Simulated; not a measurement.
Basis-set extrapolation for C3H5F (`FC1CC1`) (PBE0-D4/def2-TZVP geometry, frozen core). Multiplicity 1, RHF reference.

```json
{"": "HF", "def2-TZVPP": "-215.997435", "def2-QZVPP": "-216.007129"}
{"": "MP2 correlation", "def2-TZVPP": "-0.751155", "def2-QZVPP": "-0.807014"}
{"": "CCSD(T) correlation", "def2-TZVPP": "-0.807354", "def2-QZVPP": "not run"}
```

Energies in hartree. Use E(X) = E(∞) + A·exp(−7.88·√X) for Hartree–Fock and E(X) = E(∞) + B·X^(−2.97) for correlation, with X = 3 and 4, and add CCSD(T) minus MP2 of the smaller set to the MP2 limit.

Question: What is the CCSD(T) energy at the basis-set limit?

Answer: HF limit: -216.007129 + (-0.009694) × 0.13774 = -216.00846. MP2 limit: -0.807014 + (-0.055859) × 0.74074 = -0.84839. Higher-order term: -0.807354 − (-0.751155) = -0.05620. Total: -216.91305 hartree, 67.9 kcal/mol below CCSD(T)/def2-TZVPP.

Wall times of runs on this molecule (9 atoms): PBE0-D4/def2-TZVPP single point, 2.6 s; PBE0-D4/def2-TZVP relaxation, 18 s; MP2/def2-QZVPP single point, 21 s; PBE0-D4/def2-TZVP vibrational analysis, 61 s. They ran on 2 threads (processor not recorded). The program was a development build.
